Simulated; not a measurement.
Method: the program with frozen-core CCSDT(Q)/cc-pVDZ // B3LYP-D3(BJ)/def2-TZVP. The system is singlet Si2 on a closed-shell restricted reference, an excited state with strong multireference character (largest doubles amplitude 0.44); the ground state of Si2 is a triplet.

Input:
```yaml
crystal:
  periodic: [false, false, false]
  atoms:
    - { symbol: Si, position_ang: [1.148208, -0.000006, -0.000004] }
    - { symbol: Si, position_ang: [-1.148208, 0.000006, 0.000004] }
basis:
  gaussian: { orbitals: cc-pVDZ }
correlation:
  method: ccsdt_q
```

Output:

```
WARN dft: RAYON_NUM_THREADS=2 ignored (pool sized by the plan → 2); use --threads N
Functional definition: HF
659 factors; integrals over basis functions are off by at most 1.3e-7 eV
mean field evaluation 1: about -15718.6046 eV, gradient 6.0e0 eV
mean field evaluation 2: about -15718.6088 eV, gradient 6.0e0 eV
mean field evaluation 4: about -15718.8646 eV, gradient 6.1e-1 eV
mean field evaluation 8: about -15718.8689 eV, gradient 2.3e-4 eV
mean field evaluation 16: about -15720.4717 eV, gradient 3.9e-2 eV
mean field evaluation 32: about -15718.8689 eV, gradient 2.5e-5 eV
mean field evaluation 64: about -15720.4678 eV, gradient 8.5e-2 eV
mean field evaluation 96: about -15720.4703 eV, gradient 3.2e-1 eV
mean field -15720.46781378 eV, -577.7165364406 hartree, gradient 7.2e-7 eV, S^2 0.000000; 9 other end points of the search recorded, 0 dependent functions left out; unrestricted orbitals would lower it
determinant -15720.46781378 eV, -577.7165364406 hartree, with singles and doubles -15725.35324801 eV, -577.8960728372 hartree
determinant -15718.86886265 eV, -577.6577760704 hartree, with singles and doubles -15724.76971738 eV, -577.8746284820 hartree
10 core orbitals not correlated
reference -15720.46781378 eV, -577.7165364406 hartree; 4, 4 occupied and 22, 22 virtual orbitals, 659 factors
second order -3.85764856 eV of doubles, -0.00000000 eV of singles
cycle   1  -4.49180463 eV  change   -6.3e-1 eV  update   1.0e-1
cycle   2  -5.02352620 eV  change   -5.3e-1 eV  update   5.5e-2
cycle   3  -5.14394911 eV  change   -1.2e-1 eV  update   2.6e-2
cycle   4  -5.14455339 eV  change   -6.0e-4 eV  update   1.5e-2
cycle   5  -5.15699462 eV  change   -1.2e-2 eV  update   1.1e-2
cycle   6  -5.16736478 eV  change   -1.0e-2 eV  update   9.9e-3
cycle   7  -5.16889324 eV  change   -1.5e-3 eV  update   8.3e-3
cycle   8  -5.18327613 eV  change   -1.4e-2 eV  update   6.9e-3
cycle   9  -5.19212556 eV  change   -8.8e-3 eV  update   4.2e-3
cycle  10  -5.18803152 eV  change    4.1e-3 eV  update   3.0e-3
cycle  11  -5.18981797 eV  change   -1.8e-3 eV  update   2.6e-3
cycle  12  -5.19133427 eV  change   -1.5e-3 eV  update   2.5e-3
cycle  13  -5.19479220 eV  change   -3.5e-3 eV  update   2.3e-3
cycle  14  -5.19590813 eV  change   -1.1e-3 eV  update   2.1e-3
cycle  15  -5.19627970 eV  change   -3.7e-4 eV  update   1.7e-3
cycle  16  -5.19804848 eV  change   -1.8e-3 eV  update   1.2e-3
cycle  17  -5.20119510 eV  change   -3.1e-3 eV  update   7.4e-4
cycle  18  -5.20122730 eV  change   -3.2e-5 eV  update   3.1e-4
cycle  19  -5.20112933 eV  change    9.8e-5 eV  update   1.8e-4
cycle  20  -5.20092752 eV  change    2.0e-4 eV  update   9.9e-5
cycle  21  -5.20085940 eV  change    6.8e-5 eV  update   3.0e-5
cycle  22  -5.20087171 eV  change   -1.2e-5 eV  update   1.2e-5
cycle  23  -5.20087799 eV  change   -6.3e-6 eV  update   5.6e-6
cycle  24  -5.20088034 eV  change   -2.3e-6 eV  update   2.5e-6
cycle  25  -5.20087767 eV  change    2.7e-6 eV  update   1.4e-6
cycle  26  -5.20087689 eV  change    7.8e-7 eV  update   6.3e-7
perturbative correction -0.06129242 eV, -0.0022524550 hartree
Total energy: -15725.72998310 eV, -577.9099175961 hartree
```
